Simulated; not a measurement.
## Volume per atom (Å³) in related cells

A. Bi (R-3m)
B. Al (fcc, Fm-3m)
C. Pb (fcc, Fm-3m)

Plane-wave PAW calculations with the program, its default PAW set. Each column's cells are at rest at that level. No structure search was made; lower ones may exist.

```tsv
system	PBE	r2SCAN (own geometry)
A	36.92	36.82
B	16.50	15.94
C	32.04	31.16
```

With PBE the value is lowest for B and highest for A. With r2SCAN (own geometry) the value is lowest for B and highest for A.
